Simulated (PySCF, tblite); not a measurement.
# N₂H+: changes of charge

What do calculations give for the changes of charge of N₂H+ (`N#[NH+]`)?

Programs: tblite 0.8.0 and PySCF 2.14.0, with routines of our own; each step states its level. All values are computed. Atoms count from 0.

## 1. The starting structure

3 atoms, charge 1, multiplicity 1; geometry from: start built from the parent or by distance geometry.

## 2. Geometry optimisation with GFN2-xTB

The job: settings as JSON, then the geometry in Å.

```
{"job": {"kind": "relax", "xc": "GFN2-xTB", "basis": "xTB"}, "charge": 1, "multiplicity": 1}
N      1.085300     0.208900    -0.005300
N     -0.051100     0.104500    -0.023000
H     -1.011300    -0.008000     0.003200
```

The run is started by

```
> OMP_NUM_THREADS=1 python redox_run.py task.json out
```

The driver reads the jobs from task.json and runs them one after another.

What it wrote:

```text
step      E/eV     max force
  0    -155.98520   10.440
  1    -150.71961   72.623
  2    -156.23796    4.714
  3    -156.29249    2.828
  4    -156.32020    0.483
  5    -156.32091    0.078
  6    -156.32105    0.073
  7    -156.32137    0.064
  8    -156.32139    0.021
  9    -156.32140    0.001
```

The steps of the relaxation: (the energy doesn't fall at every step)

```
step  energy from step 0 (eV)  largest force (eV/Å)
   0                   0.0000               10.4397
   1                   5.2656               72.6234
   2                  -0.2528                4.7139
   3                  -0.3073                2.8281
   4                  -0.3350                0.4830
   5                  -0.3357                0.0781
   6                  -0.3359                0.0725
   7                  -0.3362                0.0635
   8                  -0.3362                0.0211
   9                  -0.3362                0.0010
```

Distances of close pairs at the start and the end, largest changes first:

```
 bond  before (Å)  after (Å)  change (Å)
N1–H2       0.967      1.031      +0.064
N0–N1       1.141      1.080      -0.061
```

The end geometry stands in the next job.

## 3. Harmonic vibrations with GFN2-xTB

The job: settings as JSON, then the geometry in Å.

```
{"job": {"kind": "ir", "xc": "GFN2-xTB", "basis": "xTB"}, "charge": 1, "multiplicity": 1}
N      1.065678     0.211332    -0.012862
N     -0.008782     0.100062    -0.008277
H     -1.033935    -0.006063    -0.003968
```

What it wrote:

```text
mode    cm-1     km/mol
  1     768.7    168.59
  2     768.8    168.50
  3    2407.5     20.54
  4    3186.3    292.07
ZPE 42.655  H(298)-E 51.793  G(298)-E -8.315 kJ/mol  S 201.60 J/(mol K)
```

Which atoms move in the most intense modes:

```
cm⁻¹  km/mol                      atoms
 769   168.6           H2 75 %, N1 21 %
 769   168.5           H2 75 %, N1 21 %
2408    20.5  N0 49 %, N1 35 %, H2 16 %
3186   292.1           H2 80 %, N1 17 %
```

## 4. Relaxing the molecule at PBE0-D3(BJ)/def2-SVP

The job: settings as JSON, then the geometry in Å.

```
{"job": {"xc": "PBE0", "basis": "def2-SVP", "d3": "d3bj", "grid": 1, "kind": "geom"}, "charge": 1, "multiplicity": 1}
N      1.065678     0.211332    -0.012862
N     -0.008782     0.100062    -0.008277
H     -1.033935    -0.006063    -0.003968
```

What it wrote:

```text
step   0  E = -109.51378314  max force = 0.042599
step   1  E = -109.51441163  max force = 0.003157
step   2  E = -109.51441606  max force = 0.000182
optimisation converged
```

Wall time 0.43 s (1 thread of AMD EPYC 9R45, shared host).

Relaxation path:

```
step  energy from step 0 (eV)  largest force component (eV/Å)
   0                   0.0000                          2.1905
   1                  -0.0171                          0.1623
   2                  -0.0172                          0.0094
```

Close pairs (by a distance rule), those that changed most:

```
 bond  before (Å)  after (Å)  change (Å)
N1–H2       1.031      1.044      +0.014
N0–N1       1.080      1.093      +0.013
```

The final coordinates are the input of the step that follows.

```
                         at the end point           value
  point group (found at 0.08 Å tolerance)           Cinfv
rotational constants (GHz, main isotopes)  46.690, 46.690
```

## 5. Harmonic vibrations (N2H+): PBE0-D3(BJ)/def2-SVP

The job: settings as JSON, then the geometry in Å.

```
{"job": {"xc": "PBE0", "basis": "def2-SVP", "d3": "d3bj", "grid": 2, "kind": "hessian"}, "charge": 1, "multiplicity": 1}
N      1.079315     0.212534    -0.013097
N     -0.007740     0.100119    -0.008280
H     -1.046548    -0.007288    -0.003703
```

What it wrote:

```text
coarse grid: 2744 points
cycle   1  E = -109.4695763680  dE =  6.519e-01  |g| = 3.742e-01  |ddm| = 1.938e+00
cycle   2  E = -109.4495787696  dE =  2.000e-02  |g| = 5.458e-01  |ddm| = 6.030e-01
cycle   3  E = -109.5001988457  dE = -5.062e-02  |g| = 1.946e-01  |ddm| = 3.795e-01
cycle   4  E = -109.5075081193  dE = -7.309e-03  |g| = 2.998e-02  |ddm| = 1.469e-01
cycle   5  E = -109.5077090793  dE = -2.010e-04  |g| = 1.483e-03  |ddm| = 2.285e-02
cycle   6  E = -109.5077096028  dE = -5.235e-07  |g| = 1.304e-04  |ddm| = 1.126e-03
final grid: 27360 points
cycle   7  E = -109.5144185654  dE = -4.787e-06  |g| = 2.246e-03  |ddm| = 6.382e-03
cycle   8  E = -109.5144182242  dE =  3.413e-07  |g| = 2.714e-03  |ddm| = 4.255e-03
cycle   9  E = -109.5144194326  dE = -1.208e-06  |g| = 1.429e-03  |ddm| = 2.468e-03
cycle  10  E = -109.5144198256  dE = -3.930e-07  |g| = 3.184e-05  |ddm| = 7.556e-04
cycle  11  E = -109.5144198258  dE = -1.850e-10  |g| = 5.734e-06  |ddm| = 2.113e-05
cycle  12  E = -109.5144198258  dE = -5.940e-12  |g| = 4.520e-07  |ddm| = 5.136e-06
converged SCF energy = -109.5144198258

mode    cm-1
  1     769.0
  2     769.0
  3    2449.4
  4    3411.0
ZPE 44.252  H(298)-E 53.390  G(298)-E -6.776 kJ/mol  S 201.80 J/(mol K)
```

It took 1.2 s on 1 thread of AMD EPYC 9R45, shared host.

Zero-point energy 44.25 kJ/mol (xTB gave 42.66).

## 6. Single point (N2H+): PBE0-D3(BJ)/ma-def2-TZVP

Geometry: PBE0-D3(BJ)/def2-SVP.

The job: settings as JSON, then the geometry in Å.

```
{"job": {"kind": "sp", "xc": "PBE0", "basis": "ma-def2-TZVP", "d3": "d3bj", "grid": 2}, "charge": 1, "multiplicity": 1}
N      1.079315     0.212534    -0.013097
N     -0.007740     0.100119    -0.008280
H     -1.046548    -0.007288    -0.003703
```

What it wrote:

```text
coarse grid: 2744 points
cycle   1  E = -109.6102040502  dE =  6.600e-01  |g| = 3.761e-01  |ddm| = 1.431e+00
cycle   2  E = -109.5970129958  dE =  1.319e-02  |g| = 5.390e-01  |ddm| = 4.407e-01
cycle   3  E = -109.6421404683  dE = -4.513e-02  |g| = 2.029e-01  |ddm| = 2.675e-01
cycle   4  E = -109.6492581744  dE = -7.118e-03  |g| = 3.844e-02  |ddm| = 1.064e-01
cycle   5  E = -109.6495630699  dE = -3.049e-04  |g| = 3.959e-03  |ddm| = 2.245e-02
cycle   6  E = -109.6495664921  dE = -3.422e-06  |g| = 2.038e-04  |ddm| = 2.511e-03
final grid: 27360 points
cycle   7  E = -109.6437071533  dE = -1.196e-05  |g| = 2.675e-03  |ddm| = 3.456e-02
cycle   8  E = -109.6437072411  dE = -8.783e-08  |g| = 2.471e-03  |ddm| = 2.942e-03
cycle   9  E = -109.6437079574  dE = -7.163e-07  |g| = 1.662e-03  |ddm| = 1.738e-03
cycle  10  E = -109.6437084656  dE = -5.082e-07  |g| = 5.941e-05  |ddm| = 6.371e-04
cycle  11  E = -109.6437084663  dE = -6.784e-10  |g| = 8.189e-06  |ddm| = 4.735e-05
converged SCF energy = -109.6437084663
```

It took 0.26 s on 1 thread of AMD EPYC 9R45, shared host.

## 7. Single point (N2H radical): PBE0-D3(BJ)/ma-def2-TZVP

Geometry: PBE0-D3(BJ)/def2-SVP, that of another charge or spin state.

The job: settings as JSON, then the geometry in Å.

```
{"job": {"kind": "sp", "xc": "PBE0", "basis": "ma-def2-TZVP", "d3": "d3bj", "grid": 2}, "charge": 0, "multiplicity": 2}
N      1.079315     0.212534    -0.013097
N     -0.007740     0.100119    -0.008280
H     -1.046548    -0.007288    -0.003703
```

What it wrote:

```text
final grid: 27360 points
cycle   1  E = -109.8417434773  dE =  1.601e-03  |g| = 3.410e-01  |ddm| = 1.002e+00
cycle   2  E = -109.8356700729  dE =  6.073e-03  |g| = 3.769e-01  |ddm| = 8.607e-01
cycle   3  E = -109.8920150867  dE = -5.635e-02  |g| = 9.351e-02  |ddm| = 3.152e-01
cycle   4  E = -109.8951993130  dE = -3.184e-03  |g| = 1.211e-02  |ddm| = 4.632e-02
cycle   5  E = -109.8952682181  dE = -6.891e-05  |g| = 1.257e-03  |ddm| = 1.082e-02
cycle   6  E = -109.8952699287  dE = -1.711e-06  |g| = 3.499e-04  |ddm| = 5.058e-03
cycle   7  E = -109.8952701275  dE = -1.988e-07  |g| = 1.178e-04  |ddm| = 1.061e-03
cycle   8  E = -109.8952701631  dE = -3.560e-08  |g| = 5.001e-05  |ddm| = 2.510e-04
cycle   9  E = -109.8952701711  dE = -7.939e-09  |g| = 1.378e-05  |ddm| = 1.537e-04
converged SCF energy = -109.8952701711
```

It took 0.45 s on 1 thread of AMD EPYC 9R45, shared host.

## 8. Optimising the geometry with GFN2-xTB

This step treats N2H radical, labelled `[N]=N` (the label fixes atoms and charge, not where charge and spin sit).

The job: settings as JSON, then the geometry in Å.

```
{"job": {"kind": "relax", "xc": "GFN2-xTB", "basis": "xTB"}, "charge": 0, "multiplicity": 2}
N      1.095600     0.206400    -0.018400
N     -0.018500     0.108800    -0.031300
H     -1.029100    -0.014900    -0.000500
```

What it wrote:

```text
step      E/eV     max force
  0    -168.60006    7.852
  1    -167.53048   16.666
  2    -168.72089    3.273
  3    -168.74724    3.038
  4    -168.77954    0.298
  5    -168.78067    0.182
  6    -168.78308    0.305
  7    -168.82650    1.556
  8    -168.77672    0.373
  9    -168.77266    0.825
 10    -168.77677    0.240
 11    -168.77686    0.037
 12    -168.77674    0.056
 13    -168.77675    0.024
 14    -168.77668    0.235
 15    -168.77675    0.016
 16    -168.77675    0.002
 17    -168.82545    1.326
 18    -168.85455    1.379
 19    -168.89685    1.714
 20    -169.02675    2.424
 21    -168.71972    3.123
 22    -168.94376    3.680
 23    -168.76898    1.478
 24    -168.73146    2.563
 25    -168.84639    1.267
 26    -168.77581    2.286
 27    -168.79090    0.411
 28    -168.77713    0.460
 29    -168.77510    0.442
 30    -168.77701    0.081
 31    -168.77683    0.038
 32    -168.77674    0.058
 33    -169.00454    2.344
 34    -168.77674    0.052
 35    -168.77664    0.097
 36    -168.77624    0.463
 37    -168.78342    0.770
 38    -168.77357    0.875
 39    -168.58457    5.766
 40    -168.77490    0.662
 41    -168.77545    0.497
 42    -168.77825    0.182
 43    -168.77014    1.300
 44    -168.81145    1.082
 45    -168.74133    2.715
 46    -168.13802    9.067
 47    -168.73795    2.839
 48    -168.75698    2.045
 49    -168.77000    1.077
 50    -168.77602    0.380
 51    -168.61609    5.705
 52    -168.77600    0.401
 53    -168.78030    0.228
 54    -168.76758    1.169
 55    -168.48005    7.199
 56    -168.76719    1.326
 57    -168.77033    0.993
 58    -168.78615    0.324
 59    -168.75231    2.111
 60    -168.85716    1.160
 61    -168.75130    2.136
 62    -168.62442    5.348
 63    -168.76568    1.563
 64    -168.77066    0.904
 65    -168.78563    0.354
 66    -168.74948    2.261
 67    -168.85395    1.140
 68    -168.74843    2.238
 69    -168.56016    6.197
 70    -168.76419    1.607
 71    -168.76944    1.098
 72    -168.78352    0.269
 73    -168.72232    3.152
 74    -168.81381    0.754
 75    -169.19428    1.385
 76    -168.55596    6.295
 77    -169.20302    1.279
 78    -169.19868    1.371
 79    -169.24286    0.246
 80    -169.24411    0.132
 81    -169.24421    0.022
 82    -169.24421    0.001
```

Along the way: (not every step is listed) (the energy doesn't fall at every step)

```
step  energy from step 0 (eV)  largest force (eV/Å)
   0                   0.0000                7.8517
   1                   1.0696               16.6662
   2                  -0.1208                3.2729
   3                  -0.1472                3.0376
   4                  -0.1795                0.2978
   5                  -0.1806                0.1823
   6                  -0.1830                0.3054
   7                  -0.2264                1.5559
   8                  -0.1767                0.3728
  14                  -0.1766                0.2347
  20                  -0.4267                2.4244
  26                  -0.1757                2.2858
  32                  -0.1767                0.0583
  38                  -0.1735                0.8749
  44                  -0.2114                1.0818
  50                  -0.1760                0.3800
  56                  -0.1671                1.3263
  62                  -0.0244                5.3483
  68                  -0.1484                2.2378
  74                  -0.2137                0.7545
  77                  -0.6030                1.2788
  78                  -0.5986                1.3708
  79                  -0.6428                0.2456
  80                  -0.6440                0.1319
  81                  -0.6441                0.0216
  82                  -0.6441                0.0010
```

Distances of close pairs at the start and the end, largest changes first:

```
 bond  before (Å)  after (Å)  change (Å)
N0–N1       1.118      1.164      +0.045
N1–H2       1.019      1.037      +0.019
```

The final coordinates are the input of the step that follows.

## 9. Harmonic vibrations with GFN2-xTB

The job: settings as JSON, then the geometry in Å.

```
{"job": {"kind": "ir", "xc": "GFN2-xTB", "basis": "xTB"}, "charge": 0, "multiplicity": 2}
N      1.020351     0.200395    -0.037340
N     -0.065556     0.200048     0.380667
H     -0.911391    -0.039517    -0.169618
```

What it wrote:

```text
mode    cm-1     km/mol
  1    1096.8     59.03
  2    1997.1     11.51
  3    2905.4     34.16
ZPE 35.884  H(298)-E 45.868  G(298)-E -20.762 kJ/mol  S 223.48 J/(mol K)
```

Which atoms move in the most intense modes:

```
cm⁻¹  km/mol             atoms
1097    59.0  H2 81 %, N1 14 %
1997    11.5  N0 51 %, N1 49 %
2905    34.2           H2 95 %
```

## 10. Geometry optimisation at PBE0-D3(BJ)/def2-SVP

This step treats N₂H radical, labelled `[N]=N` (the label fixes atoms and charge, not where charge and spin sit).

The job: settings as JSON, then the geometry in Å.

```
{"job": {"xc": "PBE0", "basis": "def2-SVP", "d3": "d3bj", "grid": 1, "kind": "geom"}, "charge": 0, "multiplicity": 2}
N      1.020351     0.200395    -0.037340
N     -0.065556     0.200048     0.380667
H     -0.911391    -0.039517    -0.169618
```

What it wrote:

```text
step   0  E = -109.82022889  max force = 0.024455
step   1  E = -109.82168115  max force = 0.003107
step   2  E = -109.82169360  max force = 0.000436
step   3  E = -109.82169390  max force = 0.000094
optimisation converged
```

Wall time 0.67 s (1 thread of AMD EPYC 9R45, shared host).

Relaxation path:

```
step  energy from step 0 (eV)  largest force component (eV/Å)
   0                   0.0000                          1.2575
   1                  -0.0395                          0.1598
   2                  -0.0399                          0.0224
   3                  -0.0399                          0.0048
```

Distances of close pairs at the start and the end, largest changes first:

```
 bond  before (Å)  after (Å)  change (Å)
N1–H2       1.037      1.061      +0.024
N0–N1       1.164      1.170      +0.006
```

The final coordinates are the input of the step that follows.

```
                         at the end point                  value
  point group (found at 0.08 Å tolerance)                     Cs
rotational constants (GHz, main isotopes)  662.1, 46.768, 43.682
                        dipole moment (D)                   1.96
                                     ⟨S²⟩                  0.755
```

(Part 1 of 3 ends here.)
